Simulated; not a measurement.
Two structures of C2H4ClF, closed shell, reached by relaxing down either side of one saddle point (PBE0-D4/def2-TZVP). Energies are electronic, without zero-point energy. Computed with an electronic-structure code (basis: def2-TZVPP and def2-QZVPP); correlated methods freeze the cores. Extrapolation: Hartree–Fock as exp(−7.88 √X), correlation as X^−2.97. First:

```xyz
8
angstrom
F -1.4090 -0.5863 -0.8766
C -0.1297 -0.6686 -0.3780
H 0.5638 -0.7389 -1.2202
H -0.0595 -1.5793 0.2281
C 0.1848 0.5186 0.4851
Cl 0.2915 2.0235 -0.4556
H 1.1465 0.3705 0.9776
H -0.5884 0.6606 1.2397
```

Second:

```
8
angstrom
F -2.3959 -0.1924 0.3521
C 0.5531 -0.5900 -0.4357
H 0.4802 -0.5279 -1.5145
H 0.5154 -1.5681 0.0294
C 0.7155 0.4855 0.3214
Cl 0.8183 2.0786 -0.3038
H 0.8032 0.4441 1.4005
H -1.4899 -0.1296 0.1506
```

**Question.** Which bonds change from the first to the second?

**Answer.** C₂H₄ClF (FCCCl) → C₂H₃Cl (C=CCl) + HF; bonds formed: F1–H8; bonds broken: F1–C2, C5–H8.

**Question.** Give the saddle point's structure and its height above each. (To be estimated.)

**Answer.** By the calculation: 65.91 kcal/mol above the first and 56.60 kcal/mol above the second (CCSD(T) at an estimated basis limit (MP2 extrapolated from triple and quadruple zeta, plus CCSD(T) − MP2 in triple zeta)).
F1  (-1.671, -0.551, -0.138)
C2  (0.182, -0.602, -0.380)
H3  (0.139, -0.533, -1.459)
H4  (0.280, -1.591, 0.050)
C5  (0.403, 0.523, 0.417)
Cl6  (0.743, 2.059, -0.334)
H7  (0.840, 0.413, 1.401)
H8  (-0.915, 0.282, 0.443)
(Å)

No T1 diagnostic of these runs exceeds 0.019.

For scale, one of the runs: CCSD(T)/def2-TZVPP, 191 basis functions, launched by `dft run in.yaml --threads 2 --pin off --events-out ev --progress --plain --max-ram 4352MiB`. Hardware: 2 CPU threads of an Arm Neoverse V2, shared host. Wall time 58 s; peak host memory 2.2 GiB.
